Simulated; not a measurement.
in.yaml

```yaml
crystal:
  periodic: [false, false, false]
  atoms:
    - {symbol: Si, position_ang: [-0.029136, 0.091097, 1.686343]}
    - {symbol: Ge, position_ang: [0.012867, -0.015562, -0.633584]}
    - {symbol: H, position_ang: [0.234107, -1.409018, 1.752329]}
    - {symbol: H, position_ang: [-0.326649, -1.233564, -1.525626]}
    - {symbol: H, position_ang: [-0.022892, 1.225734, -1.554392]}
basis:
  gaussian: {orbitals: 6-31G}
magnetization: {spin_polarized: false, initial_magnetization: 3}
correlation: {method: mp2, electrons: outside_noble_gas}
scf: {lower_state_search: off}
```

```sh
$ dft run in.yaml --threads 1 --pin off --events-out ev --progress --plain --max-ram 2393MiB
```

Log:

```
these checks for a lower state are left out or cut short: stability, starts, cluster_reference, orbital_swaps, neighbouring_geometries, increment
486 factors; integrals over basis functions are off by at most 4.5e-4 eV
mean field evaluation 1: about -64367.9875 eV, gradient 9.3e0 eV
mean field evaluation 2: about -64368.0797 eV, gradient 9.4e0 eV
mean field evaluation 4: about -64369.0632 eV, gradient 1.6e0 eV
mean field evaluation 8: about -64369.0908 eV, gradient 1.2e-1 eV
mean field -64369.09116001 eV, -2365.5204691932 hartree, gradient 8.1e-6 eV, S^2 3.750000; 0 other end points of the search recorded, 0 dependent functions left out
19 core orbitals not correlated: weight in the atoms' cores, before any rotation towards them, 0.998 or more for the frozen orbitals, at most 0.001 for the correlated occupied ones
reference -64369.09116001 eV, -2365.5204691932 hartree; 7, 4 occupied and 22, 25 virtual orbitals, 486 factors
second order -2.01464399 eV of doubles, -0.04248991 eV of singles
Total energy: -64371.14829391 eV, -2365.5960674697 hartree
Checks for a lower state left out: stability, starts, cluster_reference, orbital_swaps, neighbouring_geometries, increment
```

Ran on 1 thread of Arm Neoverse V1, shared host: 0.57 s wall, 0.21 GiB peak host memory.
